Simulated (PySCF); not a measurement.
Compound: 1-pentyne, C5H8.
Structure used (PBE0-D3(BJ)/def2-SVP), in Å, numbered top down from 1:
```
atom  x, y, z in Å
C1     3.0153    0.0060   -0.3742
C2     1.8298   -0.2357   -0.4290
C3     0.3984   -0.5039   -0.4759
C4    -0.4294    0.4262    0.4153
C5    -1.9167    0.1250    0.3459
H6     4.0670    0.2180   -0.3277
H7     0.0515   -0.4211   -1.5212
H8     0.2197   -1.5538   -0.1831
H9    -0.0697    0.3367    1.4534
H10   -0.2365    1.4694    0.1162
H11   -2.1333   -0.9063    0.6679
H12   -2.4930    0.8027    0.9929
H13   -2.3021    0.2373   -0.6803
```

Computed with PySCF at PBE0/pcSseg-1 and CAM-B3LYP/def2-SVPD, non-relativistic, on one gas-phase PBE0-D3(BJ)/def2-SVP geometry that isn't relaxed in the solvent. The solvent is an IEF-PCM continuum (van der Waals radii × 1.2). Specific hydrogen bonds and non-electrostatic terms are outside this model.

Gas phase at PBE0/pcSseg-1: HOMO -7.63 eV, LUMO 1.13 eV, dipole 0.85 D.

Q: What does the continuum do to the energy, the frontier levels and the dipole at PBE0/pcSseg-1 in benzene, chloroform and tetrahydrofuran?

A: 
```json
{"solvent": "benzene", "ε": "2.271", "E(solvent) − E(gas) (kcal/mol)": "-1.49", "polarisation term (kcal/mol)": "-1.56", "distortion of the solute (kcal/mol)": "0.07", "HOMO (eV)": "-7.70", "LUMO (eV)": "1.16", "dipole (D)": "0.98"}
{"solvent": "chloroform", "ε": "4.711", "E(solvent) − E(gas) (kcal/mol)": "-2.37", "polarisation term (kcal/mol)": "-2.56", "distortion of the solute (kcal/mol)": "0.19", "HOMO (eV)": "-7.76", "LUMO (eV)": "1.15", "dipole (D)": "1.06"}
{"solvent": "tetrahydrofuran", "ε": "7.426", "E(solvent) − E(gas) (kcal/mol)": "-2.73", "polarisation term (kcal/mol)": "-2.97", "distortion of the solute (kcal/mol)": "0.24", "HOMO (eV)": "-7.78", "LUMO (eV)": "1.14", "dipole (D)": "1.09"}
```

The polarisation term is half the interaction of the solute with the surface charges that it induces; the rest is the cost of distorting the solute's density. The sum is the electrostatic part of solvation alone. From benzene to tetrahydrofuran the lowering changes by a factor 1.83, Onsager's factor (ε − 1)/(2ε + 1) by 1.77 and ε itself by 3.3.

Q: Which ESP-fitted charges (PBE0/pcSseg-1) respond most in benzene (means over atoms taken as equivalent)?

A: 
```csv
atoms,environment,gas (e),solvent (e),change
C2,alkyne carbon,+0.001,-0.024,-0.025
C3,propargylic carbon,-0.039,-0.026,+0.013
C5,methyl carbon,-0.401,-0.411,-0.010
C4,chain CH2 carbon,+0.210,+0.220,+0.010
H6,alkyne hydrogen,+0.329,+0.336,+0.007
C1,terminal alkyne carbon,-0.510,-0.515,-0.005
```

Q: Which Mayer bond orders change most in benzene?

A: 
```json
{"bond": "C1–C2", "length (Å)": "1.211", "gas": "2.545", "solvent": "2.531", "change": "-0.014"}
{"bond": "C1–H6", "length (Å)": "1.074", "gas": "1.134", "solvent": "1.137", "change": "+0.003"}
{"bond": "C3–H8", "length (Å)": "1.105", "gas": "0.912", "solvent": "0.909", "change": "-0.003"}
{"bond": "C4–C5", "length (Å)": "1.519", "gas": "1.064", "solvent": "1.066", "change": "+0.002"}
{"bond": "C3–H7", "length (Å)": "1.105", "gas": "0.912", "solvent": "0.910", "change": "-0.002"}
{"bond": "C4–H9", "length (Å)": "1.102", "gas": "0.950", "solvent": "0.949", "change": "-0.001"}
{"bond": "C4–H10", "length (Å)": "1.102", "gas": "0.950", "solvent": "0.949", "change": "-0.001"}
{"bond": "C5–H11", "length (Å)": "1.102", "gas": "0.964", "solvent": "0.963", "change": "-0.001"}
```

Gas phase at CAM-B3LYP/def2-SVPD: HOMO -9.02 eV, LUMO 1.33 eV, dipole 0.85 D.

Q: What does the continuum do to the energy, the frontier levels and the dipole at CAM-B3LYP/def2-SVPD in benzene and chloroform?

A: 
| solvent | ε | E(solvent) − E(gas) (kcal/mol) | polarisation term (kcal/mol) | distortion of the solute (kcal/mol) | HOMO (eV) | LUMO (eV) | dipole (D) |
| --- | --- | --- | --- | --- | --- | --- | --- |
| benzene | 2.271 | -1.41 | -1.49 | 0.08 | -9.08 | 1.41 | 0.98 |
| chloroform | 4.711 | -2.26 | -2.46 | 0.20 | -9.12 | 1.44 | 1.06 |

The atom shares or the degeneracy of the LUMO differ from the gas phase in chloroform, so that column needn't follow one orbital.

Q: How does the static polarisability (CAM-B3LYP/def2-SVPD, frozen core, with the continuum's full static response) change?

A: 
| medium | isotropic (au) | principal values (au) | ⟨r²⟩ of the electrons (bohr²) |
| --- | --- | --- | --- |
| gas | 60.5 | 48.6, 51.7, 81.1 | 595.6 |
| benzene | 68.2 | 55.3, 58.8, 90.5 | 595.4 |
| chloroform | 73.4 | 60.5, 63.9, 95.9 | 595.3 |

The isotropic value in chloroform is 1.21 times the gas-phase one; no cavity-field correction is applied. ⟨r²⟩ is taken about the centre of nuclear charge.

Rough CPU time on one thread of a shared machine: about 23 s. This is the whole shielding run at PBE0/pcSseg-1 in tetrahydrofuran, SCF included.

Wall times with 13 atoms in the input: PBE0/pcSseg-1 NMR shielding (4 runs), 12 to 28 s each; TDDFT CAM-B3LYP/def2-SVPD (3 runs), 39 to 68 s each. They ran on one thread (processor not recorded). Each time covers all that its run computed.
